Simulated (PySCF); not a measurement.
Compound: C4H3FO (charge -1 and doublet state).
Cartesian coordinates in Å at the GFN2-xTB level; atoms count from 1:
```xyz
9
C4H3FO angstrom
C     -1.268   -0.336   -0.016
C      0.132    0.007    0.333
C      1.509   -0.430    0.313
F      2.053   -1.102   -0.908
C      1.094    0.986    0.297
O      1.408    2.176    0.277
H     -1.949    0.472    0.268
H     -1.385   -0.518   -1.092
H     -1.580   -1.249    0.504
```

Identity: `CC1=C(F)[C]1[O-]` [radical] (charge -1).

Computed with UKS B3LYP, pcH-1 on C F H O, non-relativistic, mean-field spin-orbit, GIAO in PySCF 2.14.0. Whether the extra electron is bound in the gas phase wasn't checked; a finite basis holds it in any case. The geometry wasn't refined by DFT: couplings that depend on bond lengths, twists or pyramidal angles can differ widely from those at the functional's own minimum, by a factor of two or more for some ions and for spin on atoms past the first row. No stability test was run, so a lower SCF solution isn't excluded.

Principal values of hyperfine tensors in MHz (contact and dipolar terms together), for some of the nuclei:

```json
{"atom": "F4", "isotope": "19F", "A1": "326.50", "A2": "342.33", "A3": "977.17"}
{"atom": "C3", "isotope": "13C", "A1": "406.47", "A2": "414.16", "A3": "549.91"}
{"atom": "H9", "isotope": "1H", "A1": "35.26", "A2": "35.69", "A3": "42.82"}
{"atom": "H8", "isotope": "1H", "A1": "22.73", "A2": "23.12", "A3": "29.79"}
{"atom": "C5", "isotope": "13C", "A1": "-28.01", "A2": "-19.42", "A3": "10.07"}
{"atom": "C1", "isotope": "13C", "A1": "-6.68", "A2": "-5.81", "A3": "-3.71"}
{"atom": "O6", "isotope": "17O", "A1": "-29.89", "A2": "5.17", "A3": "10.76"}
{"atom": "H7", "isotope": "1H", "A1": "-2.75", "A2": "-1.97", "A3": "4.47"}
```

(1) Split each tensor into its isotropic and traceless parts, and turn a_iso into mT with g = 2.0034.

(2) What spin density at the nucleus of H8 lies behind its contact coupling (g_N = 5.58569)?

(3) C2 (13C, g_N = 1.40482) isn't in the table. Its spin density at the nucleus is 0.0135 bohr⁻³. What is its contact coupling?

(4) Name the largest traceless tensor T of the table and describe it.

(5) In a single crystal, with the field along each principal axis of the tensor of C3 in turn, what first-order splitting does this nucleus give (isotropic g, quadrupole terms neglected)?

Answers

(1) a_iso is a third of the trace, T = A − a_iso, and a(mT) = a(MHz)/(g × 13.996).

| atom | a_iso (MHz) | a_iso (mT) | T1 | T2 | T3 |
| --- | --- | --- | --- | --- | --- |
| F4 | 548.67 | 19.567 | -222.17 | -206.33 | 428.50 |
| C3 | 456.84 | 16.292 | -50.38 | -42.69 | 93.07 |
| H9 | 37.92 | 1.352 | -2.66 | -2.23 | 4.90 |
| H8 | 25.22 | 0.899 | -2.48 | -2.09 | 4.58 |
| C5 | -12.45 | -0.444 | -15.56 | -6.97 | 22.52 |
| C1 | -5.40 | -0.193 | -1.28 | -0.41 | 1.69 |
| O6 | -4.65 | -0.166 | -25.23 | 9.82 | 15.41 |
| H7 | -0.08 | -0.003 | -2.67 | -1.89 | 4.55 |

(2) a_FC = (2μ0/3) gₑ μB g_N μN ρ(0)/(2S·h) = 800.24 MHz × g_N × ρ(0)/(2S), with ρ in bohr⁻³. With a_FC = 25.22 MHz and 2S = 1, ρ(0) = 0.005641 bohr⁻³. In magnitude that is 1.8 % of the 1/π = 0.318 of a free hydrogen atom.

(3) By the same relation, a_FC = 15.17 MHz. Its full tensor has the principal values -8.87, -6.30, 60.69 MHz.

(4) F4: -222.2, -206.3, 428.5 MHz, nearly axial, close to the ratio −1:−1:+2.

(5) 2 lines (I = 1/2), spaced by |A_i|/(g × 13.996): 14.50, 14.77, 19.61 mT along the axes of A1, A2 and A3.

The SMILES draws the unpaired electron on C5; the largest computed Mulliken spin population is on C3 (0.58 against 0.04).

The PySCF run behind this (9 atoms in its input) needed 24 s of wall time on one thread of Arm Neoverse V1, with a peak memory of 0.69 GiB. The host was shared, so the time is rough.
